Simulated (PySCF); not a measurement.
# Relatives of difluorochloromethane: C–F bond dissociation enthalpy (kJ/mol), weakest such bond computed

These are calculated values, M06-2X/def2-TZVP in PySCF (grid level 3) at geometries from PBE0-D3(BJ)/def2-SVP. Enthalpies at 298.15 K use unscaled PBE0-D3(BJ)/def2-SVP harmonic frequencies.

Starting point: `FC(F)Cl` (CHClF2), 496 (F• + `F[CH]Cl`).

| molecule | value | change | site or products |
| --- | --- | --- | --- |
| `C=CC(F)F` (C3H4F2) | 445 | -52 | `C=C[CH]F` + F• |
| `C#CC(F)F` (C3H2F2) | 446 | -51 | `C#C[CH]F` + F• |
| `FCC(Cl)Cl` (C2H3Cl2F) | 465 | -31 | F• + `[CH2]C(Cl)Cl` |

Gas phase, one low conformer a species, no spin-orbit coupling; the best conformer of a species may have been missed, which can turn small differences round.

How does the value change on going from the starting point to 1,1-difluoroethane, `CC(F)F` (C2H4F2)?

It rises by 12 to 508 (`C[CH]F` + F•).

Differences come from unrounded values, so a last digit can differ from that of the printed terms.

Cost: 5 timed runs behind this (inputs of 5 to 9 atoms) needed 4.2 to 18 min of wall time each (median 6.1 min), on one thread of various Arm Neoverse and Intel Xeon processors. The hosts were shared with other jobs.
